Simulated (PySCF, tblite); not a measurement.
# C2H5N: Lewis adducts, part 2 of 2

tblite 0.8.0 and PySCF 2.14.0. Atoms count from 0. Earlier steps stand in the parts before.

### Step 12. Harmonic vibrations (C3H8N−): PBE0-D3(BJ)/ma-def2-SVP

Job settings and geometry (Å):

```
{"job": {"xc": "PBE0", "basis": "ma-def2-SVP", "d3": "d3bj", "grid": 2, "kind": "hessian"}, "charge": -1, "multiplicity": 1}
C      1.149913    -0.369017     0.576400
N      0.032138    -0.969058    -0.022270
C     -0.959306    -0.023850    -0.347127
H      2.007596    -1.080701     0.585129
H      1.529312     0.540115    -0.005979
H     -0.571220     0.858326    -0.958597
H     -1.767222    -0.479845    -0.958705
H     -1.507435     0.482964     0.508465
C      0.996724     0.136083     2.035014
H      0.196991     0.892543     2.114646
H      0.724488    -0.704466     2.697717
H      1.933321     0.595788     2.411948
```

Output:

```text
coarse grid: 9280 points
cycle   1  E = -173.3486580289  dE =  1.712e-01  |g| = 6.555e-01  |ddm| = 3.314e+00
cycle   2  E = -171.1570272268  dE =  2.192e+00  |g| = 2.373e+00  |ddm| = 2.844e+02
cycle   3  E = -173.4689543781  dE = -2.312e+00  |g| = 2.277e-01  |ddm| = 2.843e+02
cycle   4  E = -173.4785172673  dE = -9.563e-03  |g| = 1.457e-01  |ddm| = 6.089e-01
cycle   5  E = -173.4839462287  dE = -5.429e-03  |g| = 1.779e-02  |ddm| = 2.420e-01
cycle   6  E = -173.4840141253  dE = -6.790e-05  |g| = 8.291e-03  |ddm| = 5.226e-02
cycle   7  E = -173.4840286309  dE = -1.451e-05  |g| = 2.610e-03  |ddm| = 1.576e-02
cycle   8  E = -173.4840305290  dE = -1.898e-06  |g| = 7.264e-04  |ddm| = 9.036e-03
final grid: 87592 points
cycle   9  E = -173.5062623211  dE = -1.637e-05  |g| = 6.046e-03  |ddm| = 4.619e-02
cycle  10  E = -173.5062502790  dE =  1.204e-05  |g| = 8.978e-03  |ddm| = 3.383e-02
cycle  11  E = -173.5062723063  dE = -2.203e-05  |g| = 1.602e-03  |ddm| = 2.310e-02
cycle  12  E = -173.5062728968  dE = -5.905e-07  |g| = 2.131e-04  |ddm| = 3.533e-03
cycle  13  E = -173.5062729075  dE = -1.074e-08  |g| = 4.960e-05  |ddm| = 1.078e-03
cycle  14  E = -173.5062729083  dE = -7.253e-10  |g| = 2.302e-05  |ddm| = 4.508e-04
cycle  15  E = -173.5062729084  dE = -1.563e-10  |g| = 5.285e-06  |ddm| = 1.739e-04
cycle  16  E = -173.5062729084  dE = -1.393e-11  |g| = 1.206e-06  |ddm| = 1.108e-04
converged SCF energy = -173.5062729084

mode    cm-1
  1     150.8
  2     232.3
  3     245.0
  4     401.1
  5     469.1
  6     777.8
  7     831.8
  8     997.6
  9    1050.6
 10    1097.3
 11    1110.6
 12    1166.7
 13    1276.8
 14    1291.2
 15    1320.7
 16    1342.7
 17    1389.7
 18    1405.4
 19    1424.3
 20    1439.1
 21    1457.1
 22    1466.3
 23    2584.3
 24    2607.4
 25    2669.8
 26    2922.0
 27    2972.4
 28    2982.8
 29    3077.2
 30    3110.1
ZPE 270.776  H(298)-E 287.458  G(298)-E 198.485 kJ/mol  S 298.42 J/(mol K)
```

It took 2.4 min on 1 thread of Arm Neoverse V1, shared host; peak memory 1.6 GiB.

Zero-point energy 270.78 kJ/mol (xTB gave 260.72).

### Step 13. Single point (C₃H₈N−): wB97X-D3(BJ)/ma-def2-TZVP

Geometry: PBE0-D3(BJ)/ma-def2-SVP.

The job, as its differences from that of step 12:

```diff
@@ -1,2 +1,2 @@
-{"job": {"xc": "PBE0", "basis": "ma-def2-SVP", "d3": "d3bj", "grid": 2, "kind": "hessian"}, "charge": -1, "multiplicity": 1}
+{"job": {"kind": "sp", "xc": "wB97X", "basis": "ma-def2-TZVP", "d3": "d3bj", "grid": 2}, "charge": -1, "multiplicity": 1}
 C      1.149913    -0.369017     0.576400
```

Output:

```text
coarse grid: 9280 points
cycle   1  E = -173.8902787729  dE =  2.804e-01  |g| = 6.223e-01  |ddm| = 2.244e+00
cycle   2  E = -173.7813429517  dE =  1.089e-01  |g| = 9.463e-01  |ddm| = 3.495e+00
cycle   3  E = -173.9986992926  dE = -2.174e-01  |g| = 5.561e-02  |ddm| = 2.823e+00
cycle   4  E = -173.9996907278  dE = -9.914e-04  |g| = 2.470e-02  |ddm| = 5.890e-01
cycle   5  E = -173.9998971100  dE = -2.064e-04  |g| = 6.148e-03  |ddm| = 3.235e-01
cycle   6  E = -173.9999309599  dE = -3.385e-05  |g| = 1.812e-03  |ddm| = 2.811e-01
cycle   7  E = -173.9999377851  dE = -6.825e-06  |g| = 7.590e-04  |ddm| = 1.771e-01
final grid: 87592 points
cycle   8  E = -173.9863230412  dE = -3.603e-05  |g| = 2.186e-03  |ddm| = 8.303e-02
cycle   9  E = -173.9863245020  dE = -1.461e-06  |g| = 1.480e-03  |ddm| = 2.940e-02
cycle  10  E = -173.9863251226  dE = -6.206e-07  |g| = 3.497e-04  |ddm| = 1.638e-02
cycle  11  E = -173.9863252745  dE = -1.518e-07  |g| = 2.590e-04  |ddm| = 1.510e-02
cycle  12  E = -173.9863253151  dE = -4.063e-08  |g| = 8.520e-05  |ddm| = 6.896e-03
cycle  13  E = -173.9863253410  dE = -2.595e-08  |g| = 2.986e-05  |ddm| = 9.989e-03
cycle  14  E = -173.9863253435  dE = -2.475e-09  |g| = 1.169e-05  |ddm| = 2.794e-03
converged SCF energy = -173.9863253435
```

Run time: 6.9 s. Hardware: 1 thread of Arm Neoverse V1, shared host; peak memory 0.87 GiB.

### Step 14. Single point (C3H8N−): wB97X-D3(BJ)/ma-def2-TZVP in dichloromethane

Geometry: PBE0-D3(BJ)/ma-def2-SVP.

The job, as its differences from that of step 13:

```diff
@@ -1,2 +1,2 @@
-{"job": {"kind": "sp", "xc": "wB97X", "basis": "ma-def2-TZVP", "d3": "d3bj", "grid": 2}, "charge": -1, "multiplicity": 1}
+{"job": {"kind": "sp", "xc": "wB97X", "basis": "ma-def2-TZVP", "d3": "d3bj", "grid": 2, "solvent": "dichloromethane"}, "charge": -1, "multiplicity": 1}
 C      1.149913    -0.369017     0.576400
```

Output:

```text
final grid: 87592 points
cycle   1  E = -174.0747302986  dE = -3.850e-03  |g| = 5.148e-02  |ddm| = 1.354e+00
cycle   2  E = -174.0751263580  dE = -3.961e-04  |g| = 5.354e-02  |ddm| = 3.242e-01
cycle   3  E = -174.0757686067  dE = -6.422e-04  |g| = 6.965e-03  |ddm| = 1.217e-01
cycle   4  E = -174.0758365048  dE = -6.790e-05  |g| = 3.583e-03  |ddm| = 1.279e-01
cycle   5  E = -174.0758477432  dE = -1.124e-05  |g| = 1.034e-03  |ddm| = 3.896e-02
cycle   6  E = -174.0758494907  dE = -1.748e-06  |g| = 3.605e-04  |ddm| = 8.247e-03
cycle   7  E = -174.0758497606  dE = -2.698e-07  |g| = 1.029e-04  |ddm| = 3.541e-03
cycle   8  E = -174.0758497780  dE = -1.746e-08  |g| = 5.215e-05  |ddm| = 8.033e-04
cycle   9  E = -174.0758497813  dE = -3.249e-09  |g| = 1.729e-05  |ddm| = 3.443e-04
converged SCF energy = -174.0758497813
```

It took 6.8 s on 1 thread of Arm Neoverse V1, shared host; peak memory 0.93 GiB.

### Step 15. Lewis adducts: wB97X-D3(BJ)/ma-def2-TZVP

This step combines the energies above: geometries from PBE0-D3(BJ)/ma-def2-SVP, zero-point and thermal terms from PBE0-D3(BJ)/ma-def2-SVP.

Job settings and geometry (Å):

```
{"job": {"kind": "la", "atoms": [0], "partners": ["H-", "CH3-"], "geom": {"xc": "PBE0", "basis": "ma-def2-SVP", "d3": "d3bj", "grid": 1}, "hess": 1, "level": {"xc": "wB97X", "basis": "ma-def2-TZVP", "d3": "d3bj", "solvents": ["dichloromethane"]}}, "charge": 0, "multiplicity": 1}
C      1.250480    -0.189447     0.354629
N      0.134584    -0.744715     0.156549
C     -0.981450     0.064829    -0.242549
H      2.113053    -0.797985     0.660678
H      1.416809     0.901348     0.235419
H     -0.743798     1.143237    -0.343461
H     -1.373846    -0.305088    -1.203271
H     -1.796488    -0.053423     0.489284
```

Output (the driver's rows laid out field by field):

```text
Lewis adducts, wB97X-D3(BJ)/ma-def2-TZVP // PBE0-D3(BJ)/ma-def2-SVP

row 1
  formula                 C2H6N
  charge                  -1
  multiplicity            1
  smiles                  C[N-]C
  kept                    yes
  pieces                  1
  point_group             C2v
  partner                 H-
  start_atom              0
  bound_to                0 C 1.144
  nearest                 0 C 1.144
  parent_bonds_kept       yes
  electronic              112.04
  enthalpy                101.81
  free_energy             69.04
  solution                dichloromethane 37.81
  partner_charge          0.002

row 2
  formula                 C3H8N
  charge                  -1
  multiplicity            1
  smiles                  CC[N-]C
  kept                    yes
  pieces                  1
  point_group             C1
  partner                 CH3-
  start_atom              0
  bound_to                0 C 1.551
  nearest                 0 C 1.551
  parent_bonds_kept       yes
  electronic              160.97
  enthalpy                150.98
  free_energy             104.53
  solution                dichloromethane 106.28
  partner_charge          -0.129
```

It took 5 min on 1 thread of Arm Neoverse V1, shared host.

Some single points behind these values are not shown above.

Energy given off on binding (kJ/mol, gas phase, 298 K for the thermal columns):

| partner | nearest atom | electronic | enthalpy | free energy |
| --- | --- | --- | --- | --- |
| H- | C0, 1.14 Å | 112.0 | 101.8 | 69.0 |
| CH3- | C0, 1.55 Å | 161.0 | 151.0 | 104.5 |

Enthalpies in a continuum (kJ/mol, same sign): dichloromethane: H- 37.8, CH3- 106.3.

### Step 16. Summary of results

The summary covers parts 1 to 2.

| quantity | value |
| --- | --- |
| strongest single infrared mode (GFN2-xTB) | 2882 cm⁻¹, 105 km/mol |
| zero-point energy (GFN2-xTB) | 41.5 kcal/mol |
| point group | Cs |
| rotational constants (main isotopes) | 54.13, 10.66, 9.42 GHz |
| surface potential, least and greatest | -1.71 V and 0.94 V |
| binding enthalpy (−ΔH), H- (wB97X-D3(BJ)/ma-def2-TZVP) | 101.8 kJ/mol |
| binding enthalpy (−ΔH), CH3- (wB97X-D3(BJ)/ma-def2-TZVP) | 151.0 kJ/mol |

No mode is imaginary among the 18: a minimum at this level. The strongest single mode, at 2882 cm⁻¹, moves mainly H5. Unscaled tight-binding wavenumbers are off by several per cent, some by more. Its intensities can rank the bands wrongly. Relaxing lowered the energy by 0.030 eV in 2 steps; the close pair that moved most is C0–H3, from 1.080 to 1.099 Å (PBE0/ma-def2-SVP). At wB97X-D3(BJ)/ma-def2-TZVP the binding enthalpy (−ΔH) runs from 101.8 kJ/mol (H-) to 151.0 kJ/mol (CH3-).
